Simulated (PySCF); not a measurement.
C3H4ClF.
SMILES with atom numbers: `[CH3:1]/[C:2]([F:3])=[CH:4]\[Cl:5]` (hydrogens: H6, H7, H8 on C1; H9 on C4)

Computed by this run: PySCF 2.14.0, PBE0-D3(BJ)/def2-SVP geometry optimisation, gas phase; density fitting, grid level 1; the optimiser is geomeTRIC in internal coordinates, started from a GFN2-xTB structure with every atom displaced at random (about 0.01 Å).

The end geometry, which sets the zero of energy:
```
atom  x, y, z in Å
C1     -1.0952   -0.0809   -0.3513
C2      0.2486    0.4687   -0.0647
F3      0.3855    1.7565   -0.4028
C4      1.3089   -0.1406    0.4733
Cl5     1.3017   -1.7901    0.9647
H6     -1.8618    0.4919    0.1942
H7     -1.1547   -1.1351   -0.0572
H8     -1.3192    0.0092   -1.4261
H9      2.2468    0.3946    0.6280
```

Question: These geometries come from the run, each turned onto the end geometry. Order them by energy, lowest first.
A.
```
atom  x, y, z in Å
C1     -1.0989   -0.0744   -0.3564
C2      0.2597    0.4535   -0.1033
F3      0.4397    1.7123   -0.5083
C4      1.2771   -0.1330    0.5289
Cl5     1.2966   -1.7731    1.0337
H6     -1.8396    0.4171    0.3019
H7     -1.1103   -1.1650   -0.1865
H8     -1.3937    0.1240   -1.3940
H9      2.2302    0.4129    0.6422
```
B.
```
atom  x, y, z in Å
C1     -1.0892   -0.1041   -0.3334
C2      0.2397    0.4616   -0.0644
F3      0.3713    1.7652   -0.4170
C4      1.3352   -0.1344    0.4725
Cl5     1.2841   -1.7896    0.9387
H6     -1.8603    0.5014    0.1828
H7     -1.1516   -1.1228   -0.0449
H8     -1.2994    0.0090   -1.4162
H9      2.2307    0.3879    0.6401
```
C.
```
atom  x, y, z in Å
C1     -1.0974   -0.0795   -0.3649
C2      0.2577    0.4550   -0.0934
F3      0.4101    1.7290   -0.4793
C4      1.3056   -0.1502    0.4794
Cl5     1.3027   -1.7541    1.1069
H6     -1.8323    0.3947    0.3019
H7     -1.1329   -1.1616   -0.2083
H8     -1.3910    0.1513   -1.4022
H9      2.2383    0.3898    0.6180
```
D.
```
atom  x, y, z in Å
C1     -1.0931   -0.0828   -0.3560
C2      0.2552    0.4648   -0.0849
F3      0.4091    1.7388   -0.4654
C4      1.3038   -0.1354    0.4849
Cl5     1.2725   -1.7656    1.0372
H6     -1.8453    0.4217    0.2718
H7     -1.1240   -1.1590   -0.1503
H8     -1.3644    0.0985   -1.4073
H9      2.2469    0.3933    0.6284
```
E.
```
atom  x, y, z in Å
C1     -1.0927   -0.0838   -0.3590
C2      0.2575    0.4628   -0.0926
F3      0.4207    1.7326   -0.4838
C4      1.3030   -0.1372    0.4824
Cl5     1.2641   -1.7533    1.0730
H6     -1.8356    0.3926    0.3008
H7     -1.1166   -1.1665   -0.1908
H8     -1.3837    0.1330   -1.3981
H9      2.2440    0.3941    0.6263
```

Answer: D (0.003 eV), E (0.006 eV), C (0.015 eV), A (0.031 eV), B (0.095 eV).

In the order of the answer:

| step | E above end (eV) | largest force (eV/Å) | rms force component (eV/Å) | rms distance from end (Å) | rms bond change (Å) | bond most changed (Å) |
| --- | --- | --- | --- | --- | --- | --- |
| 7 | 0.003 | 0.03 | 0.011 | 0.070 | 0.000 | C1–H8 -0.001 |
| 4 | 0.006 | 0.06 | 0.026 | 0.098 | 0.001 | C1–C2 +0.001 |
| 3 | 0.015 | 0.21 | 0.085 | 0.107 | 0.002 | C4–H9 -0.004 |
| 1 | 0.031 | 0.86 | 0.223 | 0.097 | 0.006 | C4–H9 +0.013 |
| 0 | 0.095 | 2.83 | 0.843 | 0.023 | 0.022 | C4–H9 -0.041 |

The cost below is that of the whole optimisation. On one thread of an Arm Neoverse V1, shared host with 32 logical CPUs at a one-minute load of 21, this took 33 s wall and 0.39 GiB of memory at its peak.
